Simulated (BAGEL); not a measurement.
**C2H4FNO (SMILES NC1(F)CO1): B3LYP/6-31G(d) (density fitting with qzvpp-jkfit, spherical functions)**

What is the energy change on altering one bond length of C2H4FNO at B3LYP/6-31G* (density fitting with qzvpp-jkfit, spherical functions)? 

The results are computed with BAGEL 1.2.2.

## (1) The system as given

C2H4FNO: 9 atoms, total charge 0, spin state singlet. SMILES: `NC1(F)CO1`. The shape is that of a PBE0-D4/def2-TZVP optimisation. This is one conformer, not always the lowest.

Bond lengths: N1–C2 1.403 Å, C2–F3 1.355 Å, C2–C4 1.459 Å, C2–O5 1.368 Å, C4–O5 1.451 Å, N1–H6 1.010 Å, N1–H7 1.009 Å, C4–H8 1.087 Å, C4–H9 1.086 Å. Some angles: N1–C2–F3 109.3°, N1–C2–C4 129.1°, N1–C2–O5 116.5°, F3–C2–C4 116.3°, F3–C2–O5 115.5°, C4–C2–O5 61.7°, C2–C4–O5 56.1°, C2–O5–C4 62.3°, C2–N1–H6 112.2°, C2–N1–H7 111.3°.

## (2) A single-point energy at B3LYP/6-31G(d) (density fitting with qzvpp-jkfit, spherical functions)

Contents of input.json:

```json
{ "bagel": [

{
  "title": "molecule",
  "basis": "6-31gs.json",
  "df_basis": "qzvpp-jkfit",
  "angstrom": true,
  "geometry": [
    { "atom": "N", "xyz": [   -0.275500,    1.234500,    0.644100 ] },
    { "atom": "C", "xyz": [    0.424000,    0.227000,   -0.036500 ] },
    { "atom": "F", "xyz": [    1.739500,    0.303100,    0.279000 ] },
    { "atom": "C", "xyz": [   -0.054500,   -1.069100,   -0.506300 ] },
    { "atom": "O", "xyz": [    0.144700,    0.081800,   -1.367600 ] },
    { "atom": "H", "xyz": [   -0.209800,    1.133000,    1.647300 ] },
    { "atom": "H", "xyz": [   -1.240500,    1.274000,    0.351000 ] },
    { "atom": "H", "xyz": [   -1.093500,   -1.353900,   -0.363500 ] },
    { "atom": "H", "xyz": [    0.653900,   -1.876800,   -0.664800 ] }
  ]
},
{
  "title": "ks",
  "xc_func": "b3lyp"
},
{
  "title": "print",
  "file": "orbitals.molden",
  "orbitals": true
}

]}
```

The basis set 6-31G* is read from a file made from the Basis Set Exchange's data (not shown).

Command:

```console
$ BAGEL_NUM_THREADS=1 BAGEL input.json > input.out
```

Output:

```text
* using 1 threads per process

  ===============================================================
  ===============================================================

  *** Geometry ***

  { "atom" : "N", "xyz" : [     -0.520620,      2.332867,      1.217173 ] },
  { "atom" : "C", "xyz" : [      0.801244,      0.428968,     -0.068975 ] },
  { "atom" : "F", "xyz" : [      3.287179,      0.572776,      0.527234 ] },
  { "atom" : "C", "xyz" : [     -0.102990,     -2.020306,     -0.956768 ] },
  { "atom" : "O", "xyz" : [      0.273443,      0.154580,     -2.584389 ] },
  { "atom" : "H", "xyz" : [     -0.396465,      2.141060,      3.112946 ] },
  { "atom" : "H", "xyz" : [     -2.344205,      2.407511,      0.663294 ] },
  { "atom" : "H", "xyz" : [     -2.066416,     -2.558500,     -0.686915 ] },
  { "atom" : "H", "xyz" : [      1.235692,     -3.546638,     -1.256290 ] },

  Number of auxiliary basis functions:      453

  Since a DF basis is specified, we compute 2- and 3-index integrals:
    o Being stored without compression. Storage requirement is 0.022 GB

  Number of basis functions:       78
  Number of electrons      :       40

    * METHOD: MOLECULE                             0.21

  *** Kohn-Sham DFT ***

    * Removing 18520 points whose weight is below 1.00e-10
    * Grid points: 115634

  === Nuclear Repulsion ===
   189.1234960813

       - DIIS with orbital gradients will be used.

  === KS iteration (b3lyp / 6-31gs.json) ===
      0       -271.73370376          0.15699974           0.32
      1       -239.02334402          0.19729679           0.31
      2       -250.41219762          0.19853259           0.31
      3       -297.51028082          0.12719754           0.31
      4       -300.29571838          0.12844501           0.31
      5       -307.63558916          0.04065860           0.31
      6       -307.97157382          0.03055760           0.31
      7       -308.22340341          0.01999250           0.31
      8       -308.36022508          0.00680501           0.31
      9       -308.37376845          0.00259900           0.31
     10       -308.37594755          0.00047809           0.31
     11       -308.37603607          0.00009384           0.31
     12       -308.37603877          0.00003834           0.31
     13       -308.37603935          0.00000734           0.30
     14       -308.37603936          0.00000456           0.31
     15       -308.37603937          0.00000200           0.30
     16       -308.37603937          0.00000062           0.31
     17       -308.37603937          0.00000021           0.31
     18       -308.37603937          0.00000005           0.30
     19       -308.37603937          0.00000001           0.30
     20       -308.37603937          0.00000001           0.30
    * SCF iteration converged.

    * Permanent dipole moment:
           (    0.887461,     0.606544,    -0.786140) a.u.

    * METHOD: KS                                   7.13

    * METHOD: PRINT                                0.02

  ===============================================================
```

It took 7.5 s on 1 thread of Arm Neoverse V1, shared host; peak memory 0.42 GiB.

## (3) The distorted shape at the same level

Contents of job.json:

```json
{ "bagel": [

{
  "title": "molecule",
  "basis": "6-31gs.json",
  "df_basis": "qzvpp-jkfit",
  "angstrom": true,
  "geometry": [
    { "atom": "N", "xyz": [       0.971254,       1.576247,       0.472746 ] },
    { "atom": "C", "xyz": [       1.670754,       0.568747,      -0.207854 ] },
    { "atom": "F", "xyz": [       2.986254,       0.644847,       0.107646 ] },
    { "atom": "C", "xyz": [       1.192254,      -0.727353,      -0.677654 ] },
    { "atom": "O", "xyz": [       1.391454,       0.423547,      -1.538954 ] },
    { "atom": "H", "xyz": [       1.036954,       1.474747,       1.475946 ] },
    { "atom": "H", "xyz": [       0.006254,       1.615747,       0.179646 ] },
    { "atom": "H", "xyz": [      -1.093500,      -1.353900,      -0.363500 ] },
    { "atom": "H", "xyz": [       1.900654,      -1.535053,      -0.836154 ] }
  ]
},

{
  "title": "ks",
  "xc_func": "b3lyp",
  "charge": 0
},

{
  "title": "print",
  "file": "orbitals.molden",
  "orbitals": true
}

]}
```

The basis set 6-31G* is read from a file made from the Basis Set Exchange's data (not shown).

Command:

```console
$ BAGEL_NUM_THREADS=1 BAGEL job.json > job.out
```

Output:

```text
* using 1 threads per process

  ===============================================================
  ===============================================================

  *** Geometry ***

  { "atom" : "N", "xyz" : [      1.835404,      2.978675,      0.893360 ] },
  { "atom" : "C", "xyz" : [      3.157267,      1.074776,     -0.392787 ] },
  { "atom" : "F", "xyz" : [      5.643202,      1.218584,      0.203421 ] },
  { "atom" : "C", "xyz" : [      2.253034,     -1.374498,     -1.280580 ] },
  { "atom" : "O", "xyz" : [      2.629467,      0.800388,     -2.908202 ] },
  { "atom" : "H", "xyz" : [      1.959559,      2.786868,      2.789134 ] },
  { "atom" : "H", "xyz" : [      0.011818,      3.053319,      0.339482 ] },
  { "atom" : "H", "xyz" : [     -2.066416,     -2.558500,     -0.686915 ] },
  { "atom" : "H", "xyz" : [      3.591716,     -2.900830,     -1.580102 ] },

  Number of auxiliary basis functions:      453

  Since a DF basis is specified, we compute 2- and 3-index integrals:
    o Being stored without compression. Storage requirement is 0.022 GB

  Number of basis functions:       78
  Number of electrons      :       40

    * METHOD: MOLECULE                             0.21

  *** Kohn-Sham DFT ***

    * Removing 17355 points whose weight is below 1.00e-10
    * Grid points: 116799

  === Nuclear Repulsion ===
   185.5362951829

       - DIIS with orbital gradients will be used.

  === KS iteration (b3lyp / 6-31gs.json) ===
      0       -272.07852650          0.15583651           0.32
      1       -238.72264374          0.18121965           0.31
      2       -251.18804939          0.19464341           0.31
      3       -298.46128446          0.12521176           0.30
      4       -295.68248589          0.16896085           0.31
      5       -302.73097458          0.10299532           0.31
      6       -302.98327754          0.10253640           0.31
      7       -278.36004020          0.17774288           0.31
      8       -307.86367846          0.02792932           0.31
      9       -307.35378341          0.04288840           0.31
     10       -308.18331628          0.00600085           0.31
     11       -308.17644051          0.00638275           0.31
     12       -308.20143476          0.00218672           0.31
     13       -308.20398808          0.00083843           0.31
     14       -308.20425241          0.00017841           0.31
     15       -308.20426246          0.00008451           0.31
     16       -308.20426643          0.00002027           0.31
     17       -308.20426653          0.00001176           0.31
     18       -308.20426659          0.00000351           0.30
     19       -308.20426659          0.00000377           0.31
     20       -308.20426659          0.00000045           0.31
     21       -308.20426659          0.00000037           0.31
     22       -308.20426659          0.00000015           0.31
     23       -308.20426659          0.00000004           0.31
     24       -308.20426659          0.00000004           0.31
     25       -308.20426659          0.00000001           0.31
     26       -308.20426659          0.00000000           0.31
    * SCF iteration converged.

    * Permanent dipole moment:
           (    0.195742,     0.221054,    -0.647929) a.u.

    * METHOD: KS                                   8.99

    * METHOD: PRINT                                0.02

  ===============================================================
```

Wall time 9.6 s (1 thread of Arm Neoverse V1, shared host); peak memory 0.43 GiB.

## (4) Summary of results

At B3LYP/6-31G* (density fitting with qzvpp-jkfit, spherical functions):

| quantity | value |
| --- | --- |
| first shape: total energy | -308.37604 Eh |
| first shape: dipole moment | 3.38 D |
| first shape: HOMO energy | -6.99 eV |
| first shape: LUMO energy | 2.16 eV |
| first shape: HOMO–LUMO gap | 9.15 eV |
| distorted shape: total energy | -308.20427 Eh |
| distorted shape: dipole moment | 1.81 D |
| distorted shape: HOMO energy | -7.03 eV |
| distorted shape: LUMO energy | -3.46 eV |
| distorted shape: HOMO–LUMO gap | 3.57 eV |
| energy change with the C4–H8 bond stretched from 1.087 to 2.391 Å | 4.674 eV |

In words: One bond (distorted shape) is far stretched, which a spin-restricted single reference describes badly; a broken-symmetry solution may lie lower. With the C4–H8 bond stretched from 1.087 to 2.391 Å the energy rises by 4.67 eV (451 kJ/mol). The first shape isn't relaxed at this level, so the change isn't measured from a minimum. A restricted reference can't describe the breaking bond well at this length.
